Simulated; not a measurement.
Band gap (eV) of solids, among them layered crystals (black phosphorus, litharge PbO, Bi2Te3) and chain crystals (trigonal Se and Te), at two levels: PBEsol (plane waves, PAW), and r²SCAN (plane waves, PAW).

| solid | PBEsol | r²SCAN |
|---|---|---|
| black phosphorus | 0.00 | 0.00 |
| SnClF (Pnma, No. 62) | 3.20 | ? |
| trigonal Se | 0.97 | 1.27 |
| TlAsS2 (P2₁/c, No. 14) | 1.48 | 1.78 |
| trigonal Te | 0.12 | 0.32 |
| TlS (I4/mcm, No. 140) | 0.15 | ? |
| Tl4HgI6 (P4/mnc, No. 128) | 1.24 | 1.60 |
| litharge PbO | 1.14 | 1.51 |
| AsSe (P2₁/c, No. 14) | 0.93 | 1.25 |
| tetradymite Bi2Te3 | 0.24 | 0.52 |

Problem. Estimate the withheld r²SCAN values from the other rows.

Solution. One way: carry over the typical difference. The differences r²SCAN − PBEsol of the other rows with open gaps, in order: 0.20, 0.28, 0.30, 0.30, 0.32, 0.36, 0.37; median 0.30. SnClF (Pnma, No. 62): 3.20 + (0.30) = 3.50 eV; the run gives 3.69 eV. TlS (I4/mcm, No. 140): 0.15 + (0.30) = 0.45 eV; the run gives 0.43 eV. The differences spread from 0.20 to 0.37, so such an estimate is rough. SnClF (Pnma, No. 62) lies outside that spread.

Of 9 rows with both gaps open, r²SCAN is the larger in 9 and the smaller in 0.

Database compounds that came out metallic weren't drawn.

The program's runs of these crystals have no spin polarisation.

A gap of zero means that the bands touch or overlap. Density-functional gaps are differences of (generalised) Kohn–Sham levels.

Levels without +SOC have no spin–orbit coupling; where heavier elements are present it shifts gaps, mostly down, and can invert bands. Cells: PBEsol at the measured cell for 7 of them, at the measured cell (atoms relaxed with PBEsol) for 3 of them; r²SCAN at the measured cell for 7 of them, at the measured cell (atoms relaxed with PBEsol) for 3 of them. The program's density-functional and Hartree–Fock values are scalar-relativistic unless marked +SOC, with PAW data made under PBE.
